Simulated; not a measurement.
in.yaml

```yaml
crystal:
  periodic: [false, false, false]
  atoms:
    - {symbol: Zr, position_ang: [0.000000, 0.000000, 0.000000]}
    - {symbol: H, position_ang: [0.000000, 0.000000, -1.968800]}
    - {symbol: H, position_ang: [0.000000, 0.000000, 1.968800]}
basis:
  gaussian: {orbitals: def2-SVP}
total_charge: 1
magnetization: {spin_polarized: false, initial_magnetization: 3}
correlation: {method: sc_nevpt2, electrons: outside_noble_gas, active_space: {window: {electrons: 5, orbitals: 5}, states: [{multiplicity: 4, weights: [1, 1]}], root: 5}}
scf: {lower_state_search: light}
```

```sh
$ dft run in.yaml --threads 1 --pin off --events-out ev --progress --plain --max-ram 2393MiB
```

(1) One thing in this input was set wrong on purpose, beside settings that are merely unusual. What is the gravest fault, and what does the program do?

## Answers

(1) Root beyond the states. How the run ends: refused.
```
Error: the active space averages no state 5, counted from zero
```

Cost: the run behind this (3 atoms in its input) lasted 0.03 s of wall time on one thread of Arm Neoverse V2. The host was shared, and the program was a development build.
